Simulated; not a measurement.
**doublet C5H10S+ at 6 levels**

Aim: a comparison of 6 runs (U-r2SCAN/6-31G*, UB3LYP/6-31G*, UBLYP/6-31G*, UPBE/6-31G*, UPBE0/6-31G*, UCCSD(T)/6-31G*) of doublet C5H10S+. 

Program for the calculation: unnamed code.

29 further runs of the same task are left out: 29 set aside as unsound or not needed. Runs told in other sessions of the task aren't counted.

**1. The structure to begin with**

C5H10S+ has 16 atoms, charge +1, and is taken as a doublet. SMILES of the parent species: `C1CCSCC1`. Geometry: relaxed at PBE0-D4/def2-TZVP. This is one conformer, not always the lowest. That shape belongs to the parent species and isn't relaxed for this state.

Bond lengths: C1–C2 1.523 Å, C2–C3 1.518 Å, C3–S4 1.805 Å, S4–C5 1.805 Å, C1–C6 1.523 Å, C5–C6 1.518 Å, C1–H7 1.094 Å, C1–H8 1.098 Å, C2–H9 1.095 Å, C2–H10 1.096 Å, C3–H11 1.092 Å, C3–H12 1.095 Å, C5–H13 1.095 Å, C5–H14 1.092 Å, C6–H15 1.096 Å, C6–H16 1.095 Å. Some angles: C1–C2–C3 112.6°, C2–C1–C6 113.2°, C2–C3–S4 112.7°, C3–S4–C5 98.0°, S4–C5–C6 112.7°, C1–C6–C5 112.6°, C1–C2–H9 109.7°, C1–C2–H10 109.5°, C3–C2–H9 109.0°, C3–C2–H10 108.9°.

**2. The energy at U-r2SCAN/6-31G(d) (spherical functions) (run 1)**

The input, run.yaml:

```yaml
crystal:
  periodic: [false, false, false]
  atoms:
    - {symbol: C, position_ang: [-0.398760, -0.017830, 1.126410]}
    - {symbol: C, position_ang: [1.071790, -0.296150, 0.844950]}
    - {symbol: C, position_ang: [1.296880, -0.907950, -0.526420]}
    - {symbol: S, position_ang: [0.739300, 0.163020, -1.867850]}
    - {symbol: C, position_ang: [-0.957030, 0.410440, -1.303460]}
    - {symbol: C, position_ang: [-1.031310, 0.934030, 0.119910]}
    - {symbol: H, position_ang: [-0.506890, 0.391650, 2.134830]}
    - {symbol: H, position_ang: [-0.950800, -0.966620, 1.117870]}
    - {symbol: H, position_ang: [1.643940, 0.634730, 0.917590]}
    - {symbol: H, position_ang: [1.467470, -0.976990, 1.606950]}
    - {symbol: H, position_ang: [2.358650, -1.083230, -0.711850]}
    - {symbol: H, position_ang: [0.786590, -1.874030, -0.605850]}
    - {symbol: H, position_ang: [-1.504860, -0.533680, -1.395820]}
    - {symbol: H, position_ang: [-1.401590, 1.116260, -2.008200]}
    - {symbol: H, position_ang: [-2.082070, 1.099260, 0.383240]}
    - {symbol: H, position_ang: [-0.531290, 1.907100, 0.167690]}
basis:
  gaussian:
    orbitals: 6-31G_st_-spherical.json
magnetization:
  spin_polarized: true
  initial_magnetization: 1
hamiltonian:
  xc: r2scan
total_charge: 1
accuracy: high
output: {orbitals: {seedname: orbitals}}
```

The basis set 6-31G* is read from a file made from the Basis Set Exchange's data (not shown).

The run is started by

```console
dft run run.yaml --threads 1 --pin off --max-ram 3480MiB --events-out events.jsonl --progress --plain --runs-dir runs
```

Standard output:

```text
Warning: RAYON_NUM_THREADS=1 ignored (pool sized by the plan → 1); use --threads N
Functional definition: r2SCAN
  name "r2SCAN"
  parameter k0 = 0.174
  parameter k1 = 0.065
  parameter a1 = 4.9479
  exchange = r2scan_x(k0 = k0, k1 = k1, a1 = a1)
  correlation = r2scan_c
2806 factors; integrals over basis functions are off by at most 4.1e-9 eV
mean field evaluation 1: about -16152.4938 eV, gradient 6.1e1 eV
mean field evaluation 2: about -16109.3067 eV, gradient 1.0e2 eV
mean field evaluation 4: about -16170.8328 eV, gradient 5.7e0 eV
mean field evaluation 8: about -16171.0041 eV, gradient 2.8e-1 eV
mean field evaluation 16: about -16171.0046 eV, gradient 3.3e-4 eV
mean field evaluation 32: about -16169.2986 eV, gradient 3.4e0 eV
mean field -16171.00458735 eV, -594.2734574846 hartree, gradient 6.4e-8 eV, S^2 0.754859; 2 other end points of the search recorded, 0 dependent functions left out
reference -16171.00458881 eV, -594.2734575383 hartree; 28, 27 occupied and 80, 81 virtual orbitals, 2806 factors
Total energy: -16171.00458881 eV, -594.2734575383 hartree
```

Wall time 50 s (1 thread of Arm Neoverse V1, shared host); peak memory 0.68 GiB.

**3. A single-point energy at UB3LYP/6-31G(d) (spherical functions) (run 2)**

The input, molecule.yaml:

```yaml
crystal:
  periodic: [false, false, false]
  atoms:
    - {symbol: C, position_ang: [-0.398760, -0.017830, 1.126410]}
    - {symbol: C, position_ang: [1.071790, -0.296150, 0.844950]}
    - {symbol: C, position_ang: [1.296880, -0.907950, -0.526420]}
    - {symbol: S, position_ang: [0.739300, 0.163020, -1.867850]}
    - {symbol: C, position_ang: [-0.957030, 0.410440, -1.303460]}
    - {symbol: C, position_ang: [-1.031310, 0.934030, 0.119910]}
    - {symbol: H, position_ang: [-0.506890, 0.391650, 2.134830]}
    - {symbol: H, position_ang: [-0.950800, -0.966620, 1.117870]}
    - {symbol: H, position_ang: [1.643940, 0.634730, 0.917590]}
    - {symbol: H, position_ang: [1.467470, -0.976990, 1.606950]}
    - {symbol: H, position_ang: [2.358650, -1.083230, -0.711850]}
    - {symbol: H, position_ang: [0.786590, -1.874030, -0.605850]}
    - {symbol: H, position_ang: [-1.504860, -0.533680, -1.395820]}
    - {symbol: H, position_ang: [-1.401590, 1.116260, -2.008200]}
    - {symbol: H, position_ang: [-2.082070, 1.099260, 0.383240]}
    - {symbol: H, position_ang: [-0.531290, 1.907100, 0.167690]}
basis:
  gaussian: {orbitals: 6-31G_st_-spherical.json}
total_charge: 1
output: {orbitals: {seedname: orbitals}}
hamiltonian: {xc: {name: B3LYP}}
magnetization: {spin_polarized: true, initial_magnetization: 1}
accuracy: high
```

The basis set 6-31G* is read from a file made from the Basis Set Exchange's data (not shown).

The run is started by

```console
dft run molecule.yaml --threads 1 --pin off --max-ram 3480MiB --events-out events.jsonl --progress --plain --runs-dir runs
```

Standard output:

```text
Warning: RAYON_NUM_THREADS=1 ignored (pool sized by the plan → 1); use --threads N
Functional definition: B3LYP
  name "B3LYP"
  parameter a0 = 0.2
  parameter ax = 0.72
  parameter ac = 0.81
  exchange = (1 - a0 - ax)*slater_x + ax*b88_x + a0*exact_x
  correlation = (1 - ac)*vwn_rpa_c + ac*lyp_c
2806 factors; integrals over basis functions are off by at most 4.1e-9 eV
mean field evaluation 1: about -16158.4537 eV, gradient 5.8e1 eV
mean field evaluation 2: about -16126.3675 eV, gradient 9.2e1 eV
mean field evaluation 4: about -16175.1851 eV, gradient 3.9e0 eV
mean field evaluation 8: about -16175.6057 eV, gradient 2.1e-1 eV
mean field evaluation 16: about -16175.6060 eV, gradient 2.4e-4 eV
mean field -16175.60604707 eV, -594.4425580103 hartree, gradient 7.4e-8 eV, S^2 0.753309; 0 other end points of the search recorded, 0 dependent functions left out
reference -16175.60608442 eV, -594.4425593828 hartree; 28, 27 occupied and 80, 81 virtual orbitals, 2806 factors
Total energy: -16175.60608442 eV, -594.4425593828 hartree
```

Run time: 33 s. Hardware: 1 thread of Arm Neoverse V1, shared host; peak memory 0.69 GiB.

Run 3 isn't shown in full; the table further down has it.

**4. The energy at UPBE/6-31G(d) (spherical functions) (run 4)**

run.yaml, as its differences from that of step 2:

```diff
@@ -20,11 +20,7 @@
 basis:
-  gaussian:
-    orbitals: 6-31G_st_-spherical.json
-magnetization:
-  spin_polarized: true
-  initial_magnetization: 1
-hamiltonian:
-  xc: r2scan
+  gaussian: {orbitals: 6-31G_st_-spherical.json}
+hamiltonian: {xc: {name: PBE}}
+accuracy: high
+magnetization: {spin_polarized: true, initial_magnetization: 1}
 total_charge: 1
-accuracy: high
 output: {orbitals: {seedname: orbitals}}
```

The basis set 6-31G* is read from a file made from the Basis Set Exchange's data (not shown).

The run is started by

```console
dft run run.yaml --threads 1 --pin off --max-ram 3480MiB --events-out events.jsonl --progress --plain --runs-dir runs
```

Standard output:

```text
Warning: RAYON_NUM_THREADS=1 ignored (pool sized by the plan → 1); use --threads N
Functional definition: PBE
  name "PBE"
  parameter kappa = 0.804
  parameter beta = 0.06672455060314922
  exchange = pbe_x(kappa = kappa, mu = beta*pi^2/3)
  correlation = pbe_c(beta = beta)
2806 factors; integrals over basis functions are off by at most 4.1e-9 eV
mean field evaluation 1: about -16140.0712 eV, gradient 6.7e1 eV
mean field evaluation 2: about -16062.0975 eV, gradient 1.3e2 eV
mean field evaluation 4: about -16161.9186 eV, gradient 1.3e1 eV
mean field evaluation 8: about -16162.9607 eV, gradient 4.8e-1 eV
mean field evaluation 16: about -16162.9622 eV, gradient 2.1e-4 eV
mean field evaluation 32: about -16160.7313 eV, gradient 2.5e0 eV
mean field -16162.96217714 eV, -593.9779043607 hartree, gradient 8.0e-8 eV, S^2 0.752263; 3 other end points of the search recorded, 0 dependent functions left out
reference -16162.96217989 eV, -593.9779044617 hartree; 28, 27 occupied and 80, 81 virtual orbitals, 2806 factors
Total energy: -16162.96217989 eV, -593.9779044617 hartree
```

It took 28 s on 1 thread of Arm Neoverse V1, shared host; peak memory 0.48 GiB.

Run 5 isn't shown in full; the table further down has it.

**5. The energy at UCCSD(T)/6-31G(d) (spherical functions) (run 6)**

The input, in.yaml:

```yaml
crystal:
  periodic: [false, false, false]
  atoms:
    - {symbol: C, position_ang: [-0.398760, -0.017830, 1.126410]}
    - {symbol: C, position_ang: [1.071790, -0.296150, 0.844950]}
    - {symbol: C, position_ang: [1.296880, -0.907950, -0.526420]}
    - {symbol: S, position_ang: [0.739300, 0.163020, -1.867850]}
    - {symbol: C, position_ang: [-0.957030, 0.410440, -1.303460]}
    - {symbol: C, position_ang: [-1.031310, 0.934030, 0.119910]}
    - {symbol: H, position_ang: [-0.506890, 0.391650, 2.134830]}
    - {symbol: H, position_ang: [-0.950800, -0.966620, 1.117870]}
    - {symbol: H, position_ang: [1.643940, 0.634730, 0.917590]}
    - {symbol: H, position_ang: [1.467470, -0.976990, 1.606950]}
    - {symbol: H, position_ang: [2.358650, -1.083230, -0.711850]}
    - {symbol: H, position_ang: [0.786590, -1.874030, -0.605850]}
    - {symbol: H, position_ang: [-1.504860, -0.533680, -1.395820]}
    - {symbol: H, position_ang: [-1.401590, 1.116260, -2.008200]}
    - {symbol: H, position_ang: [-2.082070, 1.099260, 0.383240]}
    - {symbol: H, position_ang: [-0.531290, 1.907100, 0.167690]}
basis:
  gaussian: {orbitals: 6-31G_st_-spherical.json}
accuracy: high
total_charge: 1
correlation: {method: ccsd_t, frozen_orbitals: {C: 1, H: 0, S: 5}}
magnetization: {spin_polarized: true, initial_magnetization: 1}
scf: {omitted_lower_state_checks: [cluster_reference, increment]}
```

The basis set 6-31G* is read from a file made from the Basis Set Exchange's data (not shown).

The run is started by

```console
dft run in.yaml --threads 1 --pin off --max-ram 3480MiB --events-out events.jsonl --progress --plain --runs-dir runs
```

Standard output:

```text
Warning: RAYON_NUM_THREADS=1 ignored (pool sized by the plan → 1); use --threads N
[... 11 lines left out ...]
10 core orbitals not correlated: weight in the atoms' cores, before any rotation towards them, 1.000 or more for the frozen orbitals, at most 0.000 for the correlated occupied ones
[... 30 lines left out ...]
Total energy: -16143.15587706 eV, -593.2500362580 hartree
Checks for a lower state left out: cluster_reference, increment
```

Run time: 5.4 min. Hardware: 1 thread of Arm Neoverse V1, shared host; peak memory 2.2 GiB.

**6. Overview of the runs**

| run | level | frozen core orbitals | energy (Eh) | HOMO energy (eV) | LUMO energy (eV) | ⟨S²⟩ | wall time |
| --- | --- | --- | --- | --- | --- | --- | --- |
| 1 | U-r2SCAN/6-31G* (spherical functions) | – | -594.273458 | -12.73 | -11.05 | 0.755 | 50 s |
| 2 | UB3LYP/6-31G* (spherical functions) | – | -594.442559 | -13.50 | -10.64 | 0.753 | 33 s |
| 3 | UBLYP/6-31G* (spherical functions) | – | -594.294387 | -12.16 | -11.12 | 0.752 | 30 s |
| 4 | UPBE/6-31G* (spherical functions) | – | -593.977904 | -12.33 | -11.22 | 0.752 | 28 s |
| 5 | UPBE0/6-31G* (spherical functions) | – | -594.050890 | -13.77 | -10.34 | 0.754 | 35 s |
| 6 | UCCSD(T)/6-31G* (spherical functions) | 10 | -593.250036 | – | – | 0.763 | 5.4 min |

**7. Outcome**

```
                                           quantity          value
                                run 6: total energy  -593.25004 Eh
run 6: correlation energy (10 core orbitals frozen)     -843.2 mEh
                              run 6: (T) correction     -26.47 mEh
           run 6: ⟨S²⟩ of the reference determinant          0.763
                               run 6: T1 diagnostic          0.014
```

What this shows: Totals of different functionals can't be ranked against each other. All runs together took 8.3 min, the longest 5.4 min.
